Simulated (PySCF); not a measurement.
# C5H8 (cis-1,3-Pentadiene) at 6 levels

Wanted: a comparison of 6 runs (BHLYP/6-31G*, M06-L/6-31G*, TPSS/6-31G*, r2SCAN/6-31G*, revPBE/6-31G*, CCSD(T)/6-31G*) of C5H8 (cis-1,3-Pentadiene). The job is set up through a Python script.

The calculation is run with PySCF 2.14.0.

1 further run of the same task is left out (set aside as unsound or not needed).

**1. The structure to begin with**

C5H8: 13 atoms, total charge 0, spin state singlet. As SMILES, `C=C/C=C\C`. The coordinates come from a GFN2-xTB relaxation. This is one conformer, not always the lowest.

Bond lengths: C1–C2 1.329 Å, C2–C3 1.446 Å, C3–C4 1.334 Å, C4–C5 1.497 Å, C1–H6 1.078 Å, C1–H7 1.077 Å, C2–H8 1.081 Å, C3–H9 1.083 Å, C4–H10 1.082 Å, C5–H11 1.087 Å, C5–H12 1.090 Å, C5–H13 1.090 Å. Some angles: C1–C2–C3 123.3°, C2–C3–C4 125.3°, C3–C4–C5 125.4°, C1–C2–H8 119.8°, C3–C2–H8 116.9°, C2–C1–H6 121.5°, C2–C1–H7 122.1°, C2–C3–H9 115.5°, C4–C3–H9 119.2°, C3–C4–H10 118.7°.

**2. A single-point energy at BHLYP/6-31G(d) (spherical functions) (run 1)**

job.py

```python
from pyscf import gto, dft

mol = gto.M(
    atom='''
C     -0.099456     2.280767    -4.007750
C      0.365568     1.049081    -1.868391
C     -1.599256     0.147493    -0.197571
C     -1.215869    -1.088596     1.966430
C      1.312528    -1.759070     3.042931
H     -2.002505     2.677799    -4.617017
H      1.393352     2.940093    -5.222579
H      2.295507     0.680812    -1.306840
H     -3.515363     0.531485    -0.802397
H     -2.837745    -1.673598     3.064115
H      1.100879    -2.788178     4.807539
H      2.422875    -0.063627     3.410956
H      2.379486    -2.934480     1.730592
''',
    basis='6-31g*',
    verbose=3,
    max_memory=1860,
    unit='bohr',
)

mf = dft.RKS(mol)
mf.xc = 'bhandhlyp'
mf.conv_tol = 1e-10
mf.grids.level = 5
mf.kernel()
if not mf.converged:
    mf = mf.newton().run(mf.mo_coeff, mf.mo_occ)

energy = mf.e_tot
print('E = %.10f Eh' % energy)
```

The run is started by

```bash
$ OMP_NUM_THREADS=1 python job.py
```

Log:

```text
converged SCF energy = -195.171114953238
E = -195.1711149532 Eh
```

It took 28 s on 1 thread of Intel Xeon at 2.70GHz, shared host; peak memory 0.44 GiB.

**3. A single-point energy at M06-L/6-31G(d) (spherical functions) (run 2)**

run.py

```python
from pyscf import gto, dft

mol = gto.M(
    atom='''
C   -0.052630   1.206930  -2.120810
C    0.193450   0.555150  -0.988710
C   -0.846290   0.078050  -0.104550
C   -0.643410  -0.576060   1.040590
C    0.694560  -0.930860   1.610250
H   -1.059680   1.417030  -2.443220
H    0.737330   1.555830  -2.763670
H    1.214730   0.360270  -0.691550
H   -1.860250   0.281250  -0.424610
H   -1.501670  -0.885630   1.621460
H    0.582560  -1.475440   2.544040
H    1.282130  -0.033670   1.805000
H    1.259170  -1.552860   0.915790
''',
    max_memory=1860,
    charge=0,
    basis='6-31g*',
    spin=0,
    verbose=4,
)

mf = dft.RKS(mol, xc='m06-l')
mf.grids.level = 5
mf.conv_tol = 1e-10
mf.kernel()
if not mf.converged:
    mf = mf.newton().run(mf.mo_coeff, mf.mo_occ)

e_final = mf.e_tot
print('E = %.10f Eh' % e_final)
```

The run is started by

```bash
$ OMP_NUM_THREADS=1 python run.py
```

Log:

```text
PySCF version 2.14.0

[... 85 lines left out ...]
converged SCF energy = -195.264797610024
E = -195.2647976100 Eh
```

It took 56 s on 1 thread of Intel Xeon at 2.70GHz, shared host; peak memory 0.48 GiB.

Runs 3 to 5 aren't shown in full; the table further down has their settings and results.

**4. The energy at CCSD(T)/6-31G(d) (spherical functions) (run 6)**

mol.xyz

```xyz
13
C5H8
C     -0.052630     1.206930    -2.120810
C      0.193450     0.555150    -0.988710
C     -0.846290     0.078050    -0.104550
C     -0.643410    -0.576060     1.040590
C      0.694560    -0.930860     1.610250
H     -1.059680     1.417030    -2.443220
H      0.737330     1.555830    -2.763670
H      1.214730     0.360270    -0.691550
H     -1.860250     0.281250    -0.424610
H     -1.501670    -0.885630     1.621460
H      0.582560    -1.475440     2.544040
H      1.282130    -0.033670     1.805000
H      1.259170    -1.552860     0.915790
```

calc.py

```python
# cis-1,3-Pentadiene
from pyscf import gto, scf, cc

mol = gto.Mole()
mol.atom = 'mol.xyz'
mol.verbose = 3
mol.basis = '6-31g*'
mol.charge = 0
mol.max_memory = 1860
mol.spin = 0
mol.build()

calc0 = scf.RHF(mol)
calc0.conv_tol = 1e-10
calc0.kernel()
if not calc0.converged:
    calc0 = calc0.newton().run(calc0.mo_coeff, calc0.mo_occ)

mycc = cc.CCSD(calc0, frozen=5)
mycc.kernel()
e_t = mycc.ccsd_t()
e_tot = mycc.e_tot + e_t
print('E = %.10f Eh' % e_tot)
```

The run is started by

```bash
$ OMP_NUM_THREADS=1 python calc.py
```

Log:

```text
converged SCF energy = -193.953219772681
E(CCSD) = -194.6368891716254  E_corr = -0.6836693989440041
CCSD(T) correction = -0.0244790375201386
E = -194.6613682091 Eh
```

It took 30 s on 1 thread of Intel Xeon at 2.70GHz, shared host; peak memory 0.47 GiB.

**5. All runs side by side**

```csv
run,level,integration grid,frozen core orbitals,energy (Eh),dipole moment (D) of the reference,HOMO energy (eV),LUMO energy (eV),wall time
1,BHLYP/6-31G* (spherical functions),5,–,-195.171115,0.40,-7.03,0.79,28 s
2,M06-L/6-31G* (spherical functions),5,–,-195.264798,0.47,-5.37,-1.17,56 s
3,TPSS/6-31G* (spherical functions),5,–,-195.336043,0.42,-5.17,-1.12,48 s
4,r2SCAN/6-31G* (spherical functions),5,–,-195.165824,0.47,-5.38,-1.18,48 s
5,revPBE/6-31G* (spherical functions),5,–,-195.238142,0.45,-5.11,-1.20,28 s
6,CCSD(T)/6-31G* (spherical functions),–,5,-194.661368,0.38,-8.33,3.49,30 s
```

**6. Outcome**

| quantity | value |
| --- | --- |
| run 6: total energy | -194.66137 Eh |
| run 6: dipole moment (Hartree–Fock density) | 0.38 D |
| run 6: HOMO energy (Hartree–Fock orbitals) | -8.33 eV |
| run 6: LUMO energy (Hartree–Fock orbitals) | 3.49 eV |
| run 6: HOMO–LUMO gap (Hartree–Fock orbitals) | 11.83 eV |
| run 6: correlation energy (5 core orbitals frozen) | -708.1 mEh |
| run 6: (T) correction | -24.48 mEh |
| run 6: T1 diagnostic | 0.011 |

Over runs 1, 2, 3, 4, 5 the dipole moment (its size) runs from 0.40 D (BHLYP/6-31G*) to 0.47 D (r2SCAN/6-31G*). Over runs 1, 2, 3, 4, 5 the HOMO–LUMO gap runs from 3.91 eV (revPBE/6-31G*) to 7.82 eV (BHLYP/6-31G*). Totals of different functionals can't be ranked against each other. All runs together took 4 min, the longest 56 s.
